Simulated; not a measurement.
```yaml
crystal:
  periodic: [false, false, false]
  atoms:
    - {symbol: C, position_ang: [0.117482, -1.590747, 0.248036]}
    - {symbol: N, position_ang: [0.587430, -0.251986, 0.536891]}
    - {symbol: C, position_ang: [1.948108, -0.043824, 0.111571]}
    - {symbol: N, position_ang: [-0.246039, 0.793926, 0.077203]}
    - {symbol: C, position_ang: [-0.698202, 0.668869, -1.292645]}
    - {symbol: C, position_ang: [-1.332582, 1.020959, 0.995655]}
    - {symbol: H, position_ang: [-0.919412, -1.702959, 0.570311]}
    - {symbol: H, position_ang: [0.184025, -1.866384, -0.817470]}
    - {symbol: H, position_ang: [0.719637, -2.303167, 0.815637]}
    - {symbol: H, position_ang: [2.260511, 0.960886, 0.394999]}
    - {symbol: H, position_ang: [2.095621, -0.163163, -0.976337]}
    - {symbol: H, position_ang: [2.592456, -0.771147, 0.611501]}
    - {symbol: H, position_ang: [0.150604, 0.482481, -1.953243]}
    - {symbol: H, position_ang: [-1.442012, -0.130584, -1.445374]}
    - {symbol: H, position_ang: [-1.154617, 1.612618, -1.598143]}
    - {symbol: H, position_ang: [-1.861697, 1.931164, 0.702947]}
    - {symbol: H, position_ang: [-0.929417, 1.152121, 1.999460]}
    - {symbol: H, position_ang: [-2.071896, 0.200949, 1.019020]}
basis:
  gaussian: {orbitals: def2-SVP, final_grid: {core_spheres: 5, valence_spheres: 4, degree: 11}}
total_charge: -3
magnetization: {spin_polarized: true, initial_magnetization: 1}
hamiltonian: {xc: {name: wB97M-V}}
output: {forces: true}
```

```sh
$ dft run in.yaml --threads 4 --pin off --events-out ev --progress --plain --max-ram 11315MiB
```

It prints (some lines left out):

```
Functional definition: wB97M-V
1490 factors; integrals over basis functions are off by at most 1.4e-3 eV
420 factors; integrals over basis functions are off by at most 7.0e-6 eV
mean field evaluation 1: about -7273.9604 eV, gradient 5.8e1 eV
mean field evaluation 2: about -7222.5074 eV, gradient 1.2e2 eV
mean field evaluation 4: about -7289.5505 eV, gradient 4.4e0 eV
mean field evaluation 8: about -7290.1704 eV, gradient 3.6e-1 eV
mean field evaluation 16: about -7290.1960 eV, gradient 3.3e-2 eV
mean field evaluation 32: about -7290.1964 eV, gradient 8.9e-4 eV
a density is far from that of the atoms, so the factors are made again for it
1552 factors; integrals over basis functions are off by at most 1.5e-3 eV
420 factors; integrals over basis functions are off by at most 7.0e-6 eV
mean field -7290.19584108 eV, -267.9097556876 hartree, gradient 9.1e-6 eV, S^2 0.996726; 0 other end points of the search recorded, 0 dependent functions left out
reference -7290.19592058 eV, -267.9097586090 hartree; 27, 26 occupied and 117, 118 virtual orbitals, 1552 factors
Total energy: -7290.19592058 eV, -267.9097586090 hartree
Atom 0 at     0.117482    -1.590747     0.248036 Å, force     0.371620     1.076307     0.133729 eV/Å
Atom 1 at     0.587430    -0.251986     0.536891 Å, force     0.149851     0.055838    -0.462506 eV/Å
Atom 2 at     1.948108    -0.043824     0.111571 Å, force    -1.625255    -0.065274     0.202211 eV/Å
Atom 3 at    -0.246039     0.793926     0.077203 Å, force    -0.325576    -0.334730     0.146485 eV/Å
Atom 4 at    -0.698202     0.668869    -1.292645 Å, force     0.315551     0.014331     1.102067 eV/Å
Atom 5 at    -1.332582     1.020959     0.995655 Å, force     1.221168    -0.576203    -0.929070 eV/Å
Atom 6 at    -0.919412    -1.702959     0.570311 Å, force    -0.978896    -0.388146     0.131428 eV/Å
Atom 7 at     0.184025    -1.866384    -0.817470 Å, force     0.144297    -0.590624    -0.631204 eV/Å
Atom 8 at     0.719637    -2.303167     0.815637 Å, force     0.770930    -0.867479     0.509093 eV/Å
Atom 9 at     2.260511     0.960886     0.394999 Å, force     0.718488     1.042534     0.323031 eV/Å
Atom 10 at     2.095621    -0.163163    -0.976337 Å, force     0.754153    -0.322064    -0.885049 eV/Å
Atom 11 at     2.592456    -0.771147     0.611501 Å, force     1.397780    -0.900557     0.579248 eV/Å
Atom 12 at     0.150604     0.482481    -1.953243 Å, force     0.576670    -0.250373    -0.854935 eV/Å
Atom 13 at    -1.442012    -0.130584    -1.445374 Å, force    -0.715341    -0.315826    -0.395863 eV/Å
Atom 14 at    -1.154617     1.612618    -1.598143 Å, force    -0.679270     1.013017    -0.344156 eV/Å
Atom 15 at    -1.861697     1.931164     0.702947 Å, force    -1.098732     1.375338    -0.041345 eV/Å
Atom 16 at    -0.929417     1.152121     1.999460 Å, force     0.156146     0.345830     1.250324 eV/Å
Atom 17 at    -2.071896     0.200949     1.019020 Å, force    -1.153584    -0.311920     0.166513 eV/Å
Dipole moment:    -0.003286    -0.005254    -0.005904 e Å
```

**Question.** Something in this input is off. What?

**Answer.** The charge is far from anything that the molecule holds. Self-consistency was reached. The result belongs to that input, not to the molecule as meant.
